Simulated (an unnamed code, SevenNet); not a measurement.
## 1T (CdI2-type) TaS2: properties by level of theory

```csv
level (code),lattice parameter a (Å),lattice parameter c (Å)
SevenNet-0 (SevenNet),3.374,6.666
PBE-D3(BJ) (unnamed code),3.328,5.787
HSE06 (unnamed code),3.357,6.617
```

Caveats: the cell comes from a level without a dispersion term, which matters for the spacing of layers (HSE06, and SevenNet-0, which was trained on PBE and PBE+U data). All cells are the undistorted three-atom 1T cell, without the charge-density wave that 1T-TaS2 forms at low temperature. The unnamed code's density-functional and Hartree–Fock values are scalar-relativistic unless marked +SOC, with PAW data made under PBE.

The computed numbers hold no vibrational or temperature effects.

The unnamed code is a first-principles code.
